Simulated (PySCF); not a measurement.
Homolysis of single bonds, series allyl-X. All species are isolated molecules in the gas phase. One relaxed conformer stands for each flexible species; it need not be the lowest. Strings in code marks are SMILES.

Method: B3LYP-D3(BJ)/def2-TZVP // PBE0-D4/def2-TZVP (PySCF). B3LYP has the VWN-RPA correlation part, as in Gaussian. 

```
species                                                                     highest occupied spin orbital (eV)
--------------------------------------------------------------------------  ----------------------------------
whole molecule (`C=CCC` (C–C–C–C torsion 120°))                                                              –
radical fragment (`[CH2]C`)                                                                              -5.61
radical fragment (`[CH2]C=C`)                                                                            -5.58
whole molecule (`C=CCCC` (C–C–C–C torsion 120°, C–C–C–C torsion -65°))                                       –
radical fragment (`[CH2]F`)                                                                              -6.09
whole molecule (`C(=O)CC=C` (C–C–C–C torsion -120°, C–C–C–O torsion 132°))                                   –
radical fragment (`[SH]`)                                                                                -7.17
whole molecule (`C(CC=C)#C`)                                                                                 –
```
